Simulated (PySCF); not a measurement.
## How long do these jobs take?

Single jobs in PySCF with density fitting, those on clusters of several parts including the runs of the parts alone, on shared hosts, each launched as `OMP_NUM_THREADS=1 python cluster_run.py task.json out`; times are rough.

```tsv
system (of a reaction: its main species)	parts or species	job	basis functions	threads × CPU	wall time	peak memory (GiB)
C2H3F3O2Si	1	excited states, CAM-B3LYP/def2-SVPD, 6 singlets, 2 triplets, polarisability, ionisation by delta-SCF	203	1 × AMD EPYC 9R45 96-Core	33 s	1.1
fluorobenzene and dimethylammonium	2	NMR shieldings, B97-D/cc-pVDZ in IEF-PCM acetonitrile	205	1 × AMD EPYC 9R45 96-Core	26 s	0.95
SiBH5O3	1	core levels, SCAN, 5 core holes	141	1 × AMD EPYC 9R45 96-Core	13 s	0.46
fluoromethane and carbon monoxide	2	NMR shieldings, PBE0/pcSseg-2, charges and field gradients	186	1 × AMD EPYC 9R45 96-Core	9.4 s	0.81
carbon dioxide and cyanide	2	vibrations by differences of gradients, PBE0-D3(BJ)/def2-SVPD	106	1 × AMD EPYC 9R45 96-Core	64 s	0.63
```

```tsv
system (of a reaction: its main species)	parts or species	job	basis functions	threads × CPU
fluorosilane and cyanide	2	CCSD(T) and MP2 interaction energies, CCSD(T) in aug-cc-pVDZ, MP2 up to aug-cc-pVQZ	462	1 × AMD EPYC 9R45 96-Core
alane and water	2	CCSD(T) and MP2 interaction energies, CCSD(T) in aug-cc-pVDZ, MP2 up to aug-cc-pVQZ	394	1 × AMD EPYC 9R45 96-Core
hydrogen chloride and carbon monoxide	2	CCSD(T) and MP2 interaction energies, CCSD(T) in aug-cc-pVDZ, MP2 up to aug-cc-pVQZ	290	1 × AMD EPYC 9R45 96-Core
```

Problem. Estimate wall time and peak memory of the jobs in the second table.

Solution. fluorosilane and cyanide, CCSD(T) and MP2 interaction energies: 120 s, 2.2 GiB; alane and water, CCSD(T) and MP2 interaction energies: 33 s, 1.1 GiB; hydrogen chloride and carbon monoxide, CCSD(T) and MP2 interaction energies: 16 s, 0.55 GiB.
